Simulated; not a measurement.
Results of r²SCAN0 (PAW) for cuprite Ag₂O.

Input file:

Input:
```yaml
crystal:
  lattice:
    - [4.745, 0.0, 0.0]
    - [0.0, 4.745, 0.0]
    - [0.0, 0.0, 4.745]
  atoms:
    - { symbol: Ag, position: [0.75, 0.25, 0.75] }
    - { symbol: Ag, position: [0.25, 0.75, 0.75] }
    - { symbol: Ag, position: [0.75, 0.75, 0.25] }
    - { symbol: Ag, position: [0.25, 0.25, 0.25] }
    - { symbol: O, position: [0.0, 0.0, 0.0] }
    - { symbol: O, position: [0.5, 0.5, 0.5] }
basis:
  ecutwfc: 520
  ecutrho_ratio: 4
  xc_grid: 3
kpoints:
  mp_grid: { grid: [6, 6, 6] }
hamiltonian:
  xc: r2scan0
  dispersion: none
  pseudopotentials: { kind: paw }
scf:
  occupations: { method: fermi_dirac, width: 0.01 }
  convergence: { dr2_threshold: 0.0000000006 }
output:
  forces: true
  stress: true
  eigenvalues: true
```

Question: How many irreducible k-points, plane waves at Γ does the program set up, and what pressure does the run end with?

Answer: 20 irreducible k-points, 2897 plane waves at Γ; P = 0.64 GPa, so the cell is compressed on average and its volume would grow at this level.

Output (set-up and result lines):

```
WARN output.stress: scf.exx.energy_threshold = 1e-6 eV is looser than the 6e-8 eV advised for a stress under a hybrid functional (1e-8 eV for each atom of the …
Crystal: 6 atoms, lattice volume = 106.834 Å³
Basis set: ecut = 520 eV, 2897 PW (Γ), exchange–correlation on 108×108×108 points (27 copies of the dense FFT grid, shifted against one another)
Bands: 53, of which v1, the nominal top of the filled ones, is band 44 counted from 1 (43 counted from 0)
Symmetry: 48 space group operations
Space group: Pn-3m (ITA 224), of the structure as read, at distance tolerance 4.7e-5 Å
k-points: 20 of 216
Functional: x = r2scan, c = r2scan; τ floored in thin density (d = 2e-4 eV/Å³), warm-up for x = 0.75 r2scan + 0.25 exact, c = r2scan; τ floored in thin density (d = 2e-4 eV/Å³)
SCF iter   1: F=—  HF=-31548.606927 eV  |F-HF|=—  |Δ(HF+E_count)|=         —  Δρ=8.90e-3  dr2=6.92e-2  dr2_τ=1.28e-1
SCF iter   2: F=—  HF=-31548.637153 eV  |F-HF|=—  |Δ(HF+E_count)|=   3.02e-2  Δρ=5.89e-3  dr2=1.55e-2  dr2_τ=3.44e-3
  ...
Crystal: 6 atoms, lattice volume = 106.834 Å³
Initial density: handed on by an earlier stage of this run
Functional: x = 0.75 r2scan + 0.25 exact, c = r2scan; τ floored in thin density (d = 2e-4 eV/Å³)
Crystal: 6 atoms, lattice volume = 106.834 Å³
SCF iter   5: F=—  HF=-31545.309458 eV  |F-HF|=—  |Δ(HF+E_count)|=   1.53e-8  Δρ=2.29e-6  dr2=4.71e-9  dr2_τ=2.65e-10
SCF iter   6: F=-31545.309458 eV  HF=-31545.309458 eV  |F-HF|=2.40e-10  |Δ(HF+E_count)|=   1.18e-9  Δρ=4.84e-7  dr2=3.10e-10  dr2_τ=3.38e-11
SCF 3 converged in 6 iterations: F = -31545.309458 eV  dr2 = 3.10e-10
Free energy (F): -31545.309458 eV
Internal energy: -31545.309458 eV  (E = F + TS)
E sigma→0 (E₀):  -31545.309458 eV
Fermi energy:    10.278521 eV
--- Forces (eV/Å), atoms counted from 1 ---
  atom   1  Ag     0.00000000     0.00000000     0.00000000
  atom   2  Ag     0.00000000    -0.00000000    -0.00000000
  atom   3  Ag     0.00000000    -0.00000000    -0.00000000
  atom   4  Ag     0.00000000     0.00000000    -0.00000000
  atom   5  O      0.00000000     0.00000000    -0.00000000
  atom   6  O      0.00000000     0.00000000     0.00000000
--- Stress (GPa, compression-positive) ---
        0.638912       0.000000       0.000000
       -0.000000       0.638912       0.000000
        0.000000       0.000000       0.638912
  P = ⅓ Tr σ = 0.6389 GPa (6.389 kbar)
```

The PAW data were made under PBE.

Note: cell and atoms aren't relaxed at this level (pressure 0.6 GPa).

The program is a code for electronic structure.
